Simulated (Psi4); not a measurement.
C5H4N, charge +1, singlet, at a GFN2-xTB geometry of the parent state (a state made from the parent by changing its charge).

The Psi4 input:
```
memory 2 GB

molecule {
1 1
N    -0.00257057    0.00016295    1.38395379
C     0.00286033   -0.00018132   -1.53995306
C     0.01440886    1.12439782    0.66353930
C    -0.01687418   -1.12424154    0.66374596
C    -0.01481043   -1.15986852   -0.71297161
C     0.01745938    1.15970060   -0.71318479
H     0.02606951    2.04296628    1.26508679
H    -0.03076978   -2.04266832    1.26546228
H    -0.02765064   -2.14691273   -1.19244289
H     0.03208109    2.14663188   -1.19283749
}

set {
  basis 6-31g*
}

energy('tpss')
print_variables()
```

### Question
What does this run give for the total energy, nuclear repulsion energy, number of basis functions?

### Answer

```
Item                              Value
-------------------------  ------------
total energy               -247.2869 Eh
nuclear repulsion energy    196.4418 Eh
number of basis functions            98
```
